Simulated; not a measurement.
Molecular dynamics of H₄NO

Input file:

```yaml
crystal:
  periodic: [false, false, false]
  atoms:
    - { symbol: H, position_ang: [-0.278662, -0.368969, -0.347435] }
    - { symbol: O, position_ang: [0.44182, -1.37665, -0.037404] }
    - { symbol: "N", position_ang: [-0.655934, 0.700345, -0.141947] }
    - { symbol: H, position_ang: [1.371498, -1.099881, -0.037438] }
    - { symbol: H, position_ang: [0.096334, 1.381734, -0.262614] }
    - { symbol: H, position_ang: [-0.974956, 0.763422, 0.826839] }
magnetization:
  spin_polarized: true
  initial_magnetization: 1
basis:
  gaussian: { orbitals: def2-SVPD }
hamiltonian:
  xc: b3lyp
  dispersion: d4
md:
  timestep: 0.5
  n_steps: 200
  ensemble: nve
  temperature: 300.0
  initial_velocities: maxwell_boltzmann
  seed: 6404
```

Run as:

```bash
$ dft run input.yaml --threads 2 --pin off --max-ram 3072MiB --backend cpu --events-out ev --progress --plain --runs-dir out
```

It starts at the highest image of a converged band, a first-order saddle point between two minima.

Output, in part (one step line in 3, the closing report, with atoms numbered from 0):

```
md step     0: t =     0.00 fs  T =   300.0 K  F+E_penalty+E_count = -3597.76928697 eV  E_kin = 0.155112 eV  conserved = -3597.61417497 eV  (46 SCF iters)
md step     3: t =     1.50 fs  T =   192.6 K  F+E_penalty+E_count = -3597.71234873 eV  E_kin = 0.099590 eV  conserved = -3597.61275884 eV  (42 SCF iters)
md step     6: t =     3.00 fs  T =   136.8 K  F+E_penalty+E_count = -3597.68329531 eV  E_kin = 0.070710 eV  conserved = -3597.61258544 eV  (39 SCF iters)
md step     9: t =     4.50 fs  T =   190.0 K  F+E_penalty+E_count = -3597.71182161 eV  E_kin = 0.098257 eV  conserved = -3597.61356417 eV  (39 SCF iters)
md step    12: t =     6.00 fs  T =   158.2 K  F+E_penalty+E_count = -3597.69459226 eV  E_kin = 0.081797 eV  conserved = -3597.61279482 eV  (39 SCF iters)
md step    15: t =     7.50 fs  T =   202.9 K  F+E_penalty+E_count = -3597.71767494 eV  E_kin = 0.104914 eV  conserved = -3597.61276092 eV  (41 SCF iters)
md step    18: t =     9.00 fs  T =   302.7 K  F+E_penalty+E_count = -3597.77094191 eV  E_kin = 0.156483 eV  conserved = -3597.61445859 eV  (41 SCF iters)
md step    21: t =    10.50 fs  T =   194.1 K  F+E_penalty+E_count = -3597.71270921 eV  E_kin = 0.100352 eV  conserved = -3597.61235723 eV  (39 SCF iters)
md step    24: t =    12.00 fs  T =   245.3 K  F+E_penalty+E_count = -3597.73995190 eV  E_kin = 0.126825 eV  conserved = -3597.61312730 eV  (41 SCF iters)
md step    27: t =    13.50 fs  T =   333.7 K  F+E_penalty+E_count = -3597.78681714 eV  E_kin = 0.172515 eV  conserved = -3597.61430228 eV  (43 SCF iters)
md step    30: t =    15.00 fs  T =   190.8 K  F+E_penalty+E_count = -3597.71150835 eV  E_kin = 0.098641 eV  conserved = -3597.61286777 eV  (44 SCF iters)
md step    33: t =    16.50 fs  T =   134.9 K  F+E_penalty+E_count = -3597.68184864 eV  E_kin = 0.069749 eV  conserved = -3597.61209941 eV  (41 SCF iters)
md step    36: t =    18.00 fs  T =   308.0 K  F+E_penalty+E_count = -3597.77338761 eV  E_kin = 0.159250 eV  conserved = -3597.61413777 eV  (42 SCF iters)
md step    39: t =    19.50 fs  T =   311.2 K  F+E_penalty+E_count = -3597.77478059 eV  E_kin = 0.160925 eV  conserved = -3597.61385576 eV  (41 SCF iters)
md step    42: t =    21.00 fs  T =   215.2 K  F+E_penalty+E_count = -3597.72350907 eV  E_kin = 0.111257 eV  conserved = -3597.61225178 eV  (44 SCF iters)
md step    45: t =    22.50 fs  T =   332.5 K  F+E_penalty+E_count = -3597.78601305 eV  E_kin = 0.171897 eV  conserved = -3597.61411574 eV  (46 SCF iters)
md step    48: t =    24.00 fs  T =   315.5 K  F+E_penalty+E_count = -3597.77706637 eV  E_kin = 0.163150 eV  conserved = -3597.61391617 eV  (72 SCF iters)
md step    51: t =    25.50 fs  T =   174.7 K  F+E_penalty+E_count = -3597.70258825 eV  E_kin = 0.090335 eV  conserved = -3597.61225360 eV  (44 SCF iters)
md step    54: t =    27.00 fs  T =   234.0 K  F+E_penalty+E_count = -3597.73442246 eV  E_kin = 0.121005 eV  conserved = -3597.61341788 eV  (56 SCF iters)
md step    57: t =    28.50 fs  T =   297.3 K  F+E_penalty+E_count = -3597.76747518 eV  E_kin = 0.153724 eV  conserved = -3597.61375094 eV  (45 SCF iters)
md step    60: t =    30.00 fs  T =   256.4 K  F+E_penalty+E_count = -3597.74581798 eV  E_kin = 0.132586 eV  conserved = -3597.61323173 eV  (54 SCF iters)
md step    63: t =    31.50 fs  T =   276.9 K  F+E_penalty+E_count = -3597.75615600 eV  E_kin = 0.143183 eV  conserved = -3597.61297296 eV  (52 SCF iters)
md step    66: t =    33.00 fs  T =   350.6 K  F+E_penalty+E_count = -3597.79581269 eV  E_kin = 0.181297 eV  conserved = -3597.61451564 eV  (53 SCF iters)
md step    69: t =    34.50 fs  T =   224.3 K  F+E_penalty+E_count = -3597.72864198 eV  E_kin = 0.115976 eV  conserved = -3597.61266574 eV  (55 SCF iters)
md step    72: t =    36.00 fs  T =   204.1 K  F+E_penalty+E_count = -3597.71872659 eV  E_kin = 0.105519 eV  conserved = -3597.61320789 eV  (54 SCF iters)
md step    75: t =    37.50 fs  T =   251.0 K  F+E_penalty+E_count = -3597.74322929 eV  E_kin = 0.129761 eV  conserved = -3597.61346823 eV  (54 SCF iters)
md step    78: t =    39.00 fs  T =   248.2 K  F+E_penalty+E_count = -3597.74211047 eV  E_kin = 0.128340 eV  conserved = -3597.61377095 eV  (48 SCF iters)
md step    81: t =    40.50 fs  T =   219.3 K  F+E_penalty+E_count = -3597.72584772 eV  E_kin = 0.113390 eV  conserved = -3597.61245819 eV  (48 SCF iters)
md step    84: t =    42.00 fs  T =   335.2 K  F+E_penalty+E_count = -3597.78781829 eV  E_kin = 0.173299 eV  conserved = -3597.61451901 eV  (50 SCF iters)
md step    87: t =    43.50 fs  T =   272.0 K  F+E_penalty+E_count = -3597.75374647 eV  E_kin = 0.140619 eV  conserved = -3597.61312705 eV  (48 SCF iters)
md step    90: t =    45.00 fs  T =   217.2 K  F+E_penalty+E_count = -3597.72544091 eV  E_kin = 0.112303 eV  conserved = -3597.61313813 eV  (50 SCF iters)
md step    93: t =    46.50 fs  T =   244.1 K  F+E_penalty+E_count = -3597.73952365 eV  E_kin = 0.126227 eV  conserved = -3597.61329633 eV  (53 SCF iters)
md step    96: t =    48.00 fs  T =   256.6 K  F+E_penalty+E_count = -3597.74667263 eV  E_kin = 0.132691 eV  conserved = -3597.61398126 eV  (51 SCF iters)
md step    99: t =    49.50 fs  T =   194.9 K  F+E_penalty+E_count = -3597.71304131 eV  E_kin = 0.100759 eV  conserved = -3597.61228233 eV  (55 SCF iters)
md step   102: t =    51.00 fs  T =   312.7 K  F+E_penalty+E_count = -3597.77606495 eV  E_kin = 0.161696 eV  conserved = -3597.61436919 eV  (50 SCF iters)
md step   105: t =    52.50 fs  T =   283.4 K  F+E_penalty+E_count = -3597.76002457 eV  E_kin = 0.146543 eV  conserved = -3597.61348196 eV  (48 SCF iters)
md step   108: t =    54.00 fs  T =   213.1 K  F+E_penalty+E_count = -3597.72315730 eV  E_kin = 0.110157 eV  conserved = -3597.61300006 eV  (53 SCF iters)
md step   111: t =    55.50 fs  T =   253.3 K  F+E_penalty+E_count = -3597.74450298 eV  E_kin = 0.130980 eV  conserved = -3597.61352301 eV  (53 SCF iters)
md step   114: t =    57.00 fs  T =   247.3 K  F+E_penalty+E_count = -3597.74188854 eV  E_kin = 0.127871 eV  conserved = -3597.61401774 eV  (53 SCF iters)
md step   117: t =    58.50 fs  T =   154.4 K  F+E_penalty+E_count = -3597.69204889 eV  E_kin = 0.079833 eV  conserved = -3597.61221605 eV  (48 SCF iters)
md step   120: t =    60.00 fs  T =   276.7 K  F+E_penalty+E_count = -3597.75721670 eV  E_kin = 0.143073 eV  conserved = -3597.61414336 eV  (48 SCF iters)
md step   123: t =    61.50 fs  T =   291.4 K  F+E_penalty+E_count = -3597.76437563 eV  E_kin = 0.150667 eV  conserved = -3597.61370899 eV  (51 SCF iters)
md step   126: t =    63.00 fs  T =   229.8 K  F+E_penalty+E_count = -3597.73166380 eV  E_kin = 0.118827 eV  conserved = -3597.61283664 eV  (50 SCF iters)
md step   129: t =    64.50 fs  T =   293.7 K  F+E_penalty+E_count = -3597.76556379 eV  E_kin = 0.151875 eV  conserved = -3597.61368907 eV  (50 SCF iters)
md step   132: t =    66.00 fs  T =   277.8 K  F+E_penalty+E_count = -3597.75764348 eV  E_kin = 0.143623 eV  conserved = -3597.61402095 eV  (48 SCF iters)
md step   135: t =    67.50 fs  T =   151.3 K  F+E_penalty+E_count = -3597.69038274 eV  E_kin = 0.078220 eV  conserved = -3597.61216298 eV  (50 SCF iters)
md step   138: t =    69.00 fs  T =   262.2 K  F+E_penalty+E_count = -3597.74925655 eV  E_kin = 0.135593 eV  conserved = -3597.61366373 eV  (50 SCF iters)
md step   141: t =    70.50 fs  T =   319.2 K  F+E_penalty+E_count = -3597.77954415 eV  E_kin = 0.165048 eV  conserved = -3597.61449635 eV  (50 SCF iters)
md step   144: t =    72.00 fs  T =   181.7 K  F+E_penalty+E_count = -3597.70601180 eV  E_kin = 0.093939 eV  conserved = -3597.61207274 eV  (50 SCF iters)
md step   147: t =    73.50 fs  T =   295.5 K  F+E_penalty+E_count = -3597.76649471 eV  E_kin = 0.152786 eV  conserved = -3597.61370909 eV  (52 SCF iters)
md step   150: t =    75.00 fs  T =   350.3 K  F+E_penalty+E_count = -3597.79561705 eV  E_kin = 0.181115 eV  conserved = -3597.61450199 eV  (52 SCF iters)
md step   153: t =    76.50 fs  T =   163.2 K  F+E_penalty+E_count = -3597.69661565 eV  E_kin = 0.084364 eV  conserved = -3597.61225193 eV  (59 SCF iters)
md step   156: t =    78.00 fs  T =   195.4 K  F+E_penalty+E_count = -3597.71369990 eV  E_kin = 0.101007 eV  conserved = -3597.61269281 eV  (55 SCF iters)
md step   159: t =    79.50 fs  T =   344.2 K  F+E_penalty+E_count = -3597.79296900 eV  E_kin = 0.177971 eV  conserved = -3597.61499799 eV  (57 SCF iters)
md step   162: t =    81.00 fs  T =   178.2 K  F+E_penalty+E_count = -3597.70454413 eV  E_kin = 0.092138 eV  conserved = -3597.61240615 eV  (50 SCF iters)
md step   165: t =    82.50 fs  T =   201.5 K  F+E_penalty+E_count = -3597.71671281 eV  E_kin = 0.104164 eV  conserved = -3597.61254834 eV  (53 SCF iters)
md step   168: t =    84.00 fs  T =   389.0 K  F+E_penalty+E_count = -3597.81614115 eV  E_kin = 0.201126 eV  conserved = -3597.61501494 eV  (53 SCF iters)
md step   171: t =    85.50 fs  T =   235.2 K  F+E_penalty+E_count = -3597.73448127 eV  E_kin = 0.121629 eV  conserved = -3597.61285226 eV  (46 SCF iters)
md step   174: t =    87.00 fs  T =   144.2 K  F+E_penalty+E_count = -3597.68681227 eV  E_kin = 0.074555 eV  conserved = -3597.61225692 eV  (42 SCF iters)
md step   177: t =    88.50 fs  T =   253.3 K  F+E_penalty+E_count = -3597.74501533 eV  E_kin = 0.130959 eV  conserved = -3597.61405593 eV  (44 SCF iters)
md step   180: t =    90.00 fs  T =   214.8 K  F+E_penalty+E_count = -3597.72412387 eV  E_kin = 0.111057 eV  conserved = -3597.61306717 eV  (45 SCF iters)
md step   183: t =    91.50 fs  T =   190.8 K  F+E_penalty+E_count = -3597.71166237 eV  E_kin = 0.098666 eV  conserved = -3597.61299593 eV  (63 SCF iters)
md step   186: t =    93.00 fs  T =   230.8 K  F+E_penalty+E_count = -3597.73298537 eV  E_kin = 0.119327 eV  conserved = -3597.61365796 eV  (57 SCF iters)
md step   189: t =    94.50 fs  T =   197.6 K  F+E_penalty+E_count = -3597.71530299 eV  E_kin = 0.102160 eV  conserved = -3597.61314340 eV  (42 SCF iters)
md step   192: t =    96.00 fs  T =   211.0 K  F+E_penalty+E_count = -3597.72201601 eV  E_kin = 0.109106 eV  conserved = -3597.61290977 eV  (41 SCF iters)
md step   195: t =    97.50 fs  T =   262.4 K  F+E_penalty+E_count = -3597.74992661 eV  E_kin = 0.135660 eV  conserved = -3597.61426661 eV  (42 SCF iters)
md step   198: t =    99.00 fs  T =   111.5 K  F+E_penalty+E_count = -3597.67014740 eV  E_kin = 0.057626 eV  conserved = -3597.61252105 eV  (41 SCF iters)
md step   200: t =   100.00 fs  T =    60.1 K  F+E_penalty+E_count = -3597.64313150 eV  E_kin = 0.031077 eV  conserved = -3597.61205423 eV  (50 SCF iters)
Total energy: -3597.64334886 eV, -132.2109545005 hartree
Atom 0 at    -1.233770     0.703671    -1.033189 Å, force     0.949535    -0.428233     1.551122 eV/Å
Atom 1 at     0.474737    -1.404530     0.039735 Å, force    -1.679638    -0.157731     0.479244 eV/Å
Atom 2 at    -0.668472     0.729560    -0.130023 Å, force    -1.157002    -0.726537    -0.941112 eV/Å
Atom 3 at     1.355291    -1.187174    -0.214372 Å, force     1.479851     0.418580    -0.427502 eV/Å
Atom 4 at     0.026915     1.446984    -0.255354 Å, force     0.593117     0.249535     0.094455 eV/Å
Atom 5 at    -0.282456    -0.250626     0.292218 Å, force    -0.185862     0.644385    -0.756208 eV/Å
Dipole moment:     0.161826     0.484654    -0.283985 e Å
```

The run went to its last step. The conserved energy stayed within 0.43 meV per atom of its start (net change 0.35 meV per atom), so the integration is sound. A run of 0.1 ps of so small a system gives no equilibrium averages.

The step under study would form H1–N3 and break H1–O2. These pairs go: H1–N3 1.15 → 1.07 Å, H1–O2 1.28 → 2.92 Å. In the last frame they stand as after the step (other bonds may differ from the relaxed reactants and products). It ends as H3N + HO. Pairs count as bonded within 1.25 times the sum of covalent radii (0.12 Å more for H–H).

Last frame:

```xyz
6
Properties=species:S:1:pos:R:3
H -1.234 0.704 -1.033
O 0.475 -1.405 0.040
N -0.668 0.730 -0.130
H 1.355 -1.187 -0.214
H 0.027 1.447 -0.255
H -0.282 -0.251 0.292
```

The run took 7.8 min on 2 threads of Arm Neoverse N1, with other jobs on the host, peak memory 0.16 GiB.
